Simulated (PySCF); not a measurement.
# SClO2F (sulfuryl chloride fluoride): B3LYP/def2-SVP

Aim: the vertical singlet–triplet gap of SClO2F (sulfuryl chloride fluoride) at B3LYP/def2-SVP, from 2 runs. The job is set up through a Python script.

Program for the calculation: PySCF 2.14.0.

2 further runs of the same task are left out: 2 set aside as unsound or not needed.

## Step 1: The molecule

SClO2F has 5 atoms, charge 0, and is taken as a singlet. SMILES: `O=S(=O)(F)Cl`. The coordinates come from a GFN2-xTB relaxation.

Bond lengths: O1–S2 1.409 Å, S2–O3 1.410 Å, S2–F4 1.624 Å, S2–Cl5 2.019 Å. Angles: O1–S2–O3 122.9°, O1–S2–F4 106.9°, O1–S2–Cl5 109.9°, O3–S2–F4 106.9°, O3–S2–Cl5 109.8°, F4–S2–Cl5 97.1°.

## Step 2: The energy at B3LYP/def2-SVP

File job.py:

```python
# O=S(=O)(F)Cl
from pyscf import gto, dft

system = gto.M(
    atom='''
O     -0.200916    -0.329625     2.855830
S      0.221098    -0.261406     0.226881
O      2.210507    -1.580491    -0.955257
F     -2.381433    -1.175599    -1.119776
Cl     0.150725     3.347140    -1.007696
''',
    verbose=4,
    charge=0,
    max_memory=1860,
    basis='def2-svp',
    unit='bohr',
)

mf = dft.RKS(system)
mf.xc = 'b3lyp'
mf.conv_tol = 1e-10
mf.grids.level = 5
mf.kernel()
if not mf.converged:
    mf = mf.newton().run(mf.mo_coeff, mf.mo_occ)

e_tot = mf.e_tot
print('E = %.10f Eh' % e_tot)
```

The run is started by

```sh
$ OMP_NUM_THREADS=1 python job.py
```

Output:

```text
PySCF version 2.14.0

[... 77 lines left out ...]
converged SCF energy = -1108.14781760295
E = -1108.1478176029 Eh
```

Wall time 16 s (1 thread of Arm Neoverse V1, shared host); peak memory 0.4 GiB.

## Step 3: The triplet, same level

File mol.xyz:

```xyz
5

O     -0.106320    -0.174430     1.511240
S      0.117000    -0.138330     0.120060
O      1.169750    -0.836360    -0.505500
F     -1.260200    -0.622100    -0.592560
Cl     0.079760     1.771230    -0.533250
```

File input.py:

```python
from pyscf import gto, dft

mol = gto.M(
    atom='mol.xyz',
    max_memory=1860,
    verbose=4,
    charge=0,
    spin=2,
    basis='def2-svp',
)

mf = dft.UKS(mol)
mf.xc = 'b3lyp'
mf.grids.level = 5
mf.conv_tol = 1e-10
mf.kernel()
if not mf.converged:
    mf = mf.newton().run(mf.mo_coeff, mf.mo_occ)

e_tot = mf.e_tot
print('E = %.10f Eh' % e_tot)
```

The run is started by

```sh
$ OMP_NUM_THREADS=1 python input.py
```

Output:

```text
PySCF version 2.14.0

[... 54 lines left out ...]
[... the frontier-level lines of each cycle are left out ...]
[... 11 lines left out ...]
[... 11 lines left out ...]
[... 11 lines left out ...]
[... 11 lines left out ...]
[... 11 lines left out ...]
[... 11 lines left out ...]
[... 11 lines left out ...]
[... 5 lines left out ...]

cycle= 16 E= -1107.95414225171  delta_E= -1.44e-09  |g|= 1.33e-05  |ddm|= 0.000166


cycle= 17 E= -1107.95414225187  delta_E= -1.63e-10  |g|= 5.44e-06  |ddm|= 5.52e-05


cycle= 18 E= -1107.9541422519  delta_E= -2.71e-11  |g|= 2.85e-06  |ddm|= 1.49e-05


Extra cycle  E= -1107.95414225189  delta_E= 9.09e-12  |g|= 6.66e-06  |ddm|= 1.3e-05
converged SCF energy = -1107.95414225189  <S^2> = 2.0063238  2S+1 = 3.0042129
E = -1107.9541422519 Eh
```

Run time: 41 s. Hardware: 1 thread of Arm Neoverse V1, shared host; peak memory 0.43 GiB.

## Step 4: What came out

At B3LYP/def2-SVP:

| quantity | value |
| --- | --- |
| singlet: total energy | -1108.14782 Eh |
| singlet: dipole moment | 1.49 D |
| singlet: HOMO energy | -9.64 eV |
| singlet: LUMO energy | -2.54 eV |
| singlet: HOMO–LUMO gap | 7.11 eV |
| triplet: total energy | -1107.95414 Eh |
| triplet: dipole moment | 1.53 D |
| triplet: HOMO energy (highest over α and β) | -4.28 eV |
| triplet: ⟨S²⟩ | 2.006 |
| vertical energy of the triplet above the singlet | 5.270 eV |

In words: At this shape the triplet lies 5.27 eV (122 kcal/mol) above the singlet. Mulliken charges (singlet) run from -0.35 on O3 to +1.04 on S2. Mulliken charges (triplet) run from -0.33 on F4 to +0.90 on S2; they depend strongly on the basis.
